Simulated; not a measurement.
Input (B3LYP-D3(BJ)/def2-TZVP):

Input:
```yaml
crystal:
  periodic: [false, false, false]
  atoms:
    - {symbol: C, position_ang: [0.90536667, 0.21200523, 0.12454538]}
    - {symbol: C, position_ang: [-0.57470198, 0.52335631, -0.09576270]}
    - {symbol: S, position_ang: [-1.46788515, -1.02618943, -0.44606387]}
    - {symbol: H, position_ang: [-2.06485923, -1.14741528, 0.76031336]}
    - {symbol: H, position_ang: [-0.65904455, 1.07514377, -1.06337132]}
    - {symbol: H, position_ang: [1.42946527, 1.15295967, 0.34225392]}
    - {symbol: H, position_ang: [1.02574371, -0.44255865, 0.99578214]}
    - {symbol: H, position_ang: [1.44514584, -0.26827778, -0.71514912]}
basis:
  gaussian:
    orbitals: def2-TZVP
hamiltonian:
  xc: b3lyp
  dispersion: d3bj
total_charge: -1
relax: {f_tol: 0.002, max_steps: 150}
```

End of the output:

```
mean field: 0.44 GiB planned
mean field -12991.42481981 eV, -477.4260562239 hartree, gradient 1.3e-5 eV, S^2 0.000000; 0 other end points of the search recorded, 0 dependent functions left out
the calculation of the forces begins
reference -12991.42505177 eV, -477.4260647482 hartree; 17, 17 occupied and 112, 112 virtual orbitals, 851 factors
relax step   9: F+E_penalty+E_count = -12991.66661865 eV  Δ(F+E_penalty+E_count) = -1.621e-5 eV  max|allowed force component| = 2.630e-3 eV/Å  Δτ_max = 0.0014 Å  (32 SCF iters, accepted)
these checks for a lower state are left out or cut short: starts, cluster_reference, orbital_swaps, neighbouring_geometries, increment
integrals: 0.04 GiB planned
851 factors; their error is unknown
mean field: 0.44 GiB planned
mean field -12991.42479701 eV, -477.4260553863 hartree, gradient 1.3e-5 eV, S^2 0.000000; 0 other end points of the search recorded, 0 dependent functions left out
the calculation of the forces begins
reference -12991.42502900 eV, -477.4260639115 hartree; 17, 17 occupied and 112, 112 virtual orbitals, 851 factors
relax step  10: F+E_penalty+E_count = -12991.66662022 eV  Δ(F+E_penalty+E_count) = -1.572e-6 eV  max|allowed force component| = 1.757e-3 eV/Å  Δτ_max = 0.0008 Å  (32 SCF iters, accepted)
integrals: 0.04 GiB planned
851 factors; their error is unknown
mean field: 0.44 GiB planned
mean field evaluation 96: about -12991.4187 eV, gradient 4.9e-2 eV
mean field -12991.42479701 eV, -477.4260553863 hartree, gradient 1.3e-5 eV, S^2 0.000000; 1 other end points of the search recorded, 0 dependent functions left out
the calculation of the forces begins
reference -12991.42502900 eV, -477.4260639115 hartree; 17, 17 occupied and 112, 112 virtual orbitals, 851 factors
Total energy: -12991.66685221 eV, -477.4349507505 hartree
Atom 0 at     0.931921     0.214395     0.118944 Å, force     0.001757     0.001040     0.001051 eV/Å
Atom 1 at    -0.552366     0.480417    -0.078569 Å, force     0.000627    -0.000114    -0.000002 eV/Å
Atom 2 at    -1.458716    -1.023930    -0.454897 Å, force    -0.001272    -0.001115    -0.000193 eV/Å
Atom 3 at    -2.218193    -1.216515     0.662218 Å, force    -0.000113    -0.000235     0.000063 eV/Å
Atom 4 at    -0.718333     1.149049    -0.931292 Å, force     0.000159     0.000583    -0.000189 eV/Å
Atom 5 at     1.466658     1.173160     0.198440 Å, force    -0.000178    -0.000341    -0.000100 eV/Å
Atom 6 at     1.123938    -0.325763     1.057141 Å, force    -0.000437     0.000271    -0.000562 eV/Å
Atom 7 at     1.464323    -0.371789    -0.669438 Å, force    -0.000543    -0.000088    -0.000067 eV/Å
Dipole moment:     0.142259    -0.249370    -0.078701 e Å
```

It need not be the lowest isomer of its formula. Whether it binds its extra electron was not tested at this geometry.
